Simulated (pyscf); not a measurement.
# 1,2-hydride shift in a carbocation with attack of HCl: `[CH3][CH+][CH3]` + `[ClH]` → `[CH3][CH2][CH2][ClH+]`

Gas phase, singlet surface, charge 1. Bonds broken: C1–H4. Bonds formed: C1–Cl11, C2–H4. Structures and frequencies: ωB97X-D3(BJ)/def2-SVP in PySCF. Correlated levels are frozen-core, on RHF or UHF. ΔMP2 is the change of the MP2 total energy from the triple- to the quadruple-zeta basis.

Transition state (Å):

```xyz
12

C     -1.3358     1.2459     0.3513
C     -0.4204     0.5699    -0.4690
C     -0.4346    -0.9229    -0.6671
H     -1.2334     1.1257    -1.1715
H     -2.2834     0.7663     0.6274
H     -1.2261     2.3200     0.5455
H      0.5136     1.1052    -0.6929
H     -1.4372    -1.3515    -0.5277
H     -0.0539    -1.1920    -1.6616
H      0.2422    -1.3617     0.0839
Cl    -0.5075     0.8225     2.8580
H     -1.5367     0.6171     3.6085
```

One imaginary mode, 282i cm⁻¹; descent along it reached the two sides named, in the forms told below.

```
bond     change  reactant side (Å)  saddle  product side
-------  ------  -----------------  ------  ------------
C1–H4    breaks              1.112   1.531         2.034
C1–Cl11   forms                3.1     2.7         1.981
C2–H4     forms              2.035   1.210         1.109
```

Electronic energies relative to the separated reactants (kJ/mol):

```csv
level,barrier,reaction energy,reverse barrier
ωB97X-D3(BJ)/def2-TZVP,18.7,-12.7,31.4
PBE/def2-TZVP,17.1,-10.4,27.5
r²SCAN/def2-TZVP,19.9,-8.4,28.2
B3LYP-D3(BJ)/def2-TZVP,18.9,-4.3,23.2
PBE0-D3(BJ)/def2-TZVP,15.4,-17.6,33.0
M06-2X/def2-TZVP,17.1,-12.9,30.0
ωB97M-D3(BJ)/def2-TZVP,19.4,-6.1,25.5
HF/def2-TZVP,46.9,+42.8,4.0
MP2/def2-QZVPP,10.1,-24.6,34.6
CCSD/def2-TZVPP,19.8,-9.2,29.0
CCSD(T)/def2-TZVPP,14.9,-17.0,31.9
CCSD(T)/def2-TZVPP + ΔMP2(QZVPP),14.9,-16.3,31.2
```

With CCSD(T)/def2-TZVPP + ΔMP2(QZVPP) energies and thermal terms (ideal gas, 1 atm, RRHO with modes under 100 cm⁻¹ raised to 100, one conformer, R ln 2 for chiral ones without a mode under 150 cm⁻¹), in kJ/mol:

```csv
T (K),ΔH‡,ΔG‡,ΔH,ΔG
298,18.3,55.8,-1.0,+40.6
600,18.2,93.9,-1.3,+83.1
900,19.0,131.6,+0.4,+125.0
1200,20.1,168.9,+3.0,+166.2
```

On the reactant side the descent ends in a bound adduct (not fully relaxed), 37.5 kJ/mol under the separated species and 56.2 kJ/mol under the saddle at ωB97X-D3(BJ)/def2-TZVP. This is the saddle that the search found; another between the same sides may lie lower. The CCSD(T) − MP2 part came from the unnamed code, without density fitting, on the same reference.
